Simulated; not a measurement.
Molecular dynamics of CH$_{5}$Al

input.yaml

```yaml
crystal:
  periodic: [false, false, false]
  atoms:
    - { symbol: C, position_ang: [-0.430557, -0.661102, -0.343306] }
    - { symbol: Al, position_ang: [0.55943, 0.77991, 0.420513] }
    - { symbol: H, position_ang: [-1.039949, -1.194921, 0.392359] }
    - { symbol: H, position_ang: [-1.123227, -0.29331, -1.109472] }
    - { symbol: H, position_ang: [0.208362, -1.400662, -0.835779] }
    - { symbol: H, position_ang: [0.032743, 1.491375, 1.631056] }
    - { symbol: H, position_ang: [1.854399, 1.21071, -0.201072] }
basis:
  gaussian: { orbitals: STO-3G }
hamiltonian:
  xc: pbe0
  dispersion: d4
md:
  timestep: 0.5
  n_steps: 266
  ensemble: nvt_langevin
  temperature: 700.0
  initial_velocities: maxwell_boltzmann
  seed: 124443
  friction: 0.02
  masses: [{ species: H, mass: 10.0 }]
```

Command:

```bash
$ dft run input.yaml --threads 1 --pin off --max-ram 2048MiB --backend cpu --events-out ev --progress --plain --runs-dir out
```

It starts from a relaxed structure.

Output, in part (one step line in 5, the closing report, with atoms numbered from 0):

```
md step     0: t =     0.00 fs  T =   600.0 K  F+E_penalty+E_count = -7618.52026640 eV  E_kin = 0.542892 eV  (19 SCF iters)
md step     5: t =     2.50 fs  T =   595.2 K  F+E_penalty+E_count = -7618.47925607 eV  E_kin = 0.538566 eV  (17 SCF iters)
md step    10: t =     5.00 fs  T =   650.5 K  F+E_penalty+E_count = -7618.40777607 eV  E_kin = 0.588595 eV  (17 SCF iters)
md step    15: t =     7.50 fs  T =   620.6 K  F+E_penalty+E_count = -7618.33313142 eV  E_kin = 0.561552 eV  (15 SCF iters)
md step    20: t =    10.00 fs  T =   565.6 K  F+E_penalty+E_count = -7618.25088315 eV  E_kin = 0.511734 eV  (18 SCF iters)
md step    25: t =    12.50 fs  T =   489.9 K  F+E_penalty+E_count = -7618.12952771 eV  E_kin = 0.443242 eV  (18 SCF iters)
md step    30: t =    15.00 fs  T =   351.6 K  F+E_penalty+E_count = -7618.04787262 eV  E_kin = 0.318169 eV  (17 SCF iters)
md step    35: t =    17.50 fs  T =   364.9 K  F+E_penalty+E_count = -7618.06479841 eV  E_kin = 0.330149 eV  (17 SCF iters)
md step    40: t =    20.00 fs  T =   311.2 K  F+E_penalty+E_count = -7618.10667645 eV  E_kin = 0.281561 eV  (15 SCF iters)
md step    45: t =    22.50 fs  T =   401.5 K  F+E_penalty+E_count = -7618.17278336 eV  E_kin = 0.363276 eV  (15 SCF iters)
md step    50: t =    25.00 fs  T =   524.4 K  F+E_penalty+E_count = -7618.24517070 eV  E_kin = 0.474520 eV  (16 SCF iters)
md step    55: t =    27.50 fs  T =   760.8 K  F+E_penalty+E_count = -7618.28940749 eV  E_kin = 0.688404 eV  (18 SCF iters)
md step    60: t =    30.00 fs  T =   657.3 K  F+E_penalty+E_count = -7618.27506961 eV  E_kin = 0.594713 eV  (17 SCF iters)
md step    65: t =    32.50 fs  T =   574.8 K  F+E_penalty+E_count = -7618.22841336 eV  E_kin = 0.520128 eV  (15 SCF iters)
md step    70: t =    35.00 fs  T =   488.6 K  F+E_penalty+E_count = -7618.20669246 eV  E_kin = 0.442088 eV  (17 SCF iters)
md step    75: t =    37.50 fs  T =   500.3 K  F+E_penalty+E_count = -7618.22736844 eV  E_kin = 0.452673 eV  (18 SCF iters)
md step    80: t =    40.00 fs  T =   482.2 K  F+E_penalty+E_count = -7618.23119518 eV  E_kin = 0.436260 eV  (18 SCF iters)
md step    85: t =    42.50 fs  T =   543.8 K  F+E_penalty+E_count = -7618.23159388 eV  E_kin = 0.492063 eV  (18 SCF iters)
md step    90: t =    45.00 fs  T =   516.5 K  F+E_penalty+E_count = -7618.19797330 eV  E_kin = 0.467374 eV  (18 SCF iters)
md step    95: t =    47.50 fs  T =   485.9 K  F+E_penalty+E_count = -7618.18142105 eV  E_kin = 0.439623 eV  (20 SCF iters)
md step   100: t =    50.00 fs  T =   536.3 K  F+E_penalty+E_count = -7618.22478704 eV  E_kin = 0.485291 eV  (18 SCF iters)
md step   105: t =    52.50 fs  T =   621.8 K  F+E_penalty+E_count = -7618.25999368 eV  E_kin = 0.562584 eV  (18 SCF iters)
md step   110: t =    55.00 fs  T =   686.2 K  F+E_penalty+E_count = -7618.25600531 eV  E_kin = 0.620865 eV  (18 SCF iters)
md step   115: t =    57.50 fs  T =   600.5 K  F+E_penalty+E_count = -7618.16786023 eV  E_kin = 0.543380 eV  (18 SCF iters)
md step   120: t =    60.00 fs  T =   475.9 K  F+E_penalty+E_count = -7617.98754345 eV  E_kin = 0.430563 eV  (18 SCF iters)
md step   125: t =    62.50 fs  T =   277.3 K  F+E_penalty+E_count = -7617.90495565 eV  E_kin = 0.250902 eV  (15 SCF iters)
md step   130: t =    65.00 fs  T =   398.6 K  F+E_penalty+E_count = -7617.95830926 eV  E_kin = 0.360664 eV  (18 SCF iters)
md step   135: t =    67.50 fs  T =   407.7 K  F+E_penalty+E_count = -7618.06328220 eV  E_kin = 0.368868 eV  (18 SCF iters)
md step   140: t =    70.00 fs  T =   420.6 K  F+E_penalty+E_count = -7618.08523193 eV  E_kin = 0.380522 eV  (18 SCF iters)
md step   145: t =    72.50 fs  T =   471.5 K  F+E_penalty+E_count = -7618.08865897 eV  E_kin = 0.426584 eV  (17 SCF iters)
md step   150: t =    75.00 fs  T =   610.5 K  F+E_penalty+E_count = -7618.12884946 eV  E_kin = 0.552436 eV  (17 SCF iters)
md step   155: t =    77.50 fs  T =   613.4 K  F+E_penalty+E_count = -7618.17919814 eV  E_kin = 0.554983 eV  (17 SCF iters)
md step   160: t =    80.00 fs  T =   652.1 K  F+E_penalty+E_count = -7618.20475892 eV  E_kin = 0.590049 eV  (18 SCF iters)
md step   165: t =    82.50 fs  T =   554.9 K  F+E_penalty+E_count = -7618.16517927 eV  E_kin = 0.502122 eV  (18 SCF iters)
md step   170: t =    85.00 fs  T =   470.6 K  F+E_penalty+E_count = -7618.06978640 eV  E_kin = 0.425852 eV  (18 SCF iters)
md step   175: t =    87.50 fs  T =   616.3 K  F+E_penalty+E_count = -7618.06771492 eV  E_kin = 0.557661 eV  (18 SCF iters)
md step   180: t =    90.00 fs  T =   578.2 K  F+E_penalty+E_count = -7618.11721271 eV  E_kin = 0.523160 eV  (18 SCF iters)
md step   185: t =    92.50 fs  T =   690.9 K  F+E_penalty+E_count = -7618.20667516 eV  E_kin = 0.625146 eV  (20 SCF iters)
md step   190: t =    95.00 fs  T =   724.5 K  F+E_penalty+E_count = -7618.19523243 eV  E_kin = 0.655520 eV  (23 SCF iters)
md step   195: t =    97.50 fs  T =   518.4 K  F+E_penalty+E_count = -7618.09386538 eV  E_kin = 0.469052 eV  (18 SCF iters)
md step   200: t =   100.00 fs  T =   633.0 K  F+E_penalty+E_count = -7618.10405677 eV  E_kin = 0.572726 eV  (15 SCF iters)
md step   205: t =   102.50 fs  T =   805.8 K  F+E_penalty+E_count = -7618.20119809 eV  E_kin = 0.729094 eV  (18 SCF iters)
md step   210: t =   105.00 fs  T =   833.3 K  F+E_penalty+E_count = -7618.26126830 eV  E_kin = 0.753985 eV  (16 SCF iters)
md step   215: t =   107.50 fs  T =   765.0 K  F+E_penalty+E_count = -7618.25269120 eV  E_kin = 0.692215 eV  (17 SCF iters)
md step   220: t =   110.00 fs  T =   646.5 K  F+E_penalty+E_count = -7618.24952554 eV  E_kin = 0.584995 eV  (18 SCF iters)
md step   225: t =   112.50 fs  T =   667.4 K  F+E_penalty+E_count = -7618.23507886 eV  E_kin = 0.603904 eV  (18 SCF iters)
md step   230: t =   115.00 fs  T =   500.1 K  F+E_penalty+E_count = -7618.12850790 eV  E_kin = 0.452489 eV  (20 SCF iters)
md step   235: t =   117.50 fs  T =   373.9 K  F+E_penalty+E_count = -7618.01300542 eV  E_kin = 0.338299 eV  (18 SCF iters)
md step   240: t =   120.00 fs  T =   413.8 K  F+E_penalty+E_count = -7617.97154201 eV  E_kin = 0.374398 eV  (18 SCF iters)
md step   245: t =   122.50 fs  T =   486.0 K  F+E_penalty+E_count = -7618.04409327 eV  E_kin = 0.439716 eV  (18 SCF iters)
md step   250: t =   125.00 fs  T =   530.5 K  F+E_penalty+E_count = -7618.14800817 eV  E_kin = 0.479975 eV  (23 SCF iters)
md step   255: t =   127.50 fs  T =   606.6 K  F+E_penalty+E_count = -7618.15749927 eV  E_kin = 0.548834 eV  (18 SCF iters)
md step   260: t =   130.00 fs  T =   742.6 K  F+E_penalty+E_count = -7618.17433659 eV  E_kin = 0.671957 eV  (17 SCF iters)
md step   265: t =   132.50 fs  T =   793.4 K  F+E_penalty+E_count = -7618.30639781 eV  E_kin = 0.717923 eV  (17 SCF iters)
md step   266: t =   133.00 fs  T =   781.1 K  F+E_penalty+E_count = -7618.33081554 eV  E_kin = 0.706788 eV  (20 SCF iters)
Total energy: -7618.33082959 eV, -279.9684940975 hartree
Atom 0 at    -0.351286    -0.720725    -0.670085 Å, force     1.773670    -1.448468     0.502224 eV/Å
Atom 1 at     0.564224     0.531477     0.476157 Å, force    -0.582643    -0.116620    -0.006192 eV/Å
Atom 2 at    -1.194987    -1.147722    -0.137828 Å, force    -0.377283    -0.306064     0.002311 eV/Å
Atom 3 at    -0.709205    -0.328962    -1.600510 Å, force    -0.457224     0.780537    -0.712635 eV/Å
Atom 4 at     0.307521    -1.589761    -1.003210 Å, force    -0.801142     1.170586     0.808176 eV/Å
Atom 5 at     0.241492     0.834573     1.904350 Å, force    -0.384143    -0.471720     0.151830 eV/Å
Atom 6 at     1.615609     1.430707     0.015828 Å, force     0.828765     0.391749    -0.745713 eV/Å
Dipole moment:    -0.012267    -0.085406    -0.016741 e Å
```

The run went to its last step. The mean temperature of the second half is 14 % below the set value. A run of 0.13 ps of so small a system gives no equilibrium averages. Limits of this set-up: minimal basis.

The same pairs are bonded in the first frame and the last. Pairs count as bonded within 1.25 times the sum of covalent radii (0.12 Å more for H–H).

Last frame:

```xyz
7
Properties=species:S:1:pos:R:3
C -0.351 -0.721 -0.670
Al 0.564 0.531 0.476
H -1.195 -1.148 -0.138
H -0.709 -0.329 -1.601
H 0.307 -1.590 -1.003
H 0.241 0.835 1.904
H 1.616 1.431 0.016
```

Run time: 2.7 min on 1 thread of Arm Neoverse V1 (shared host), peak memory 0.074 GiB.
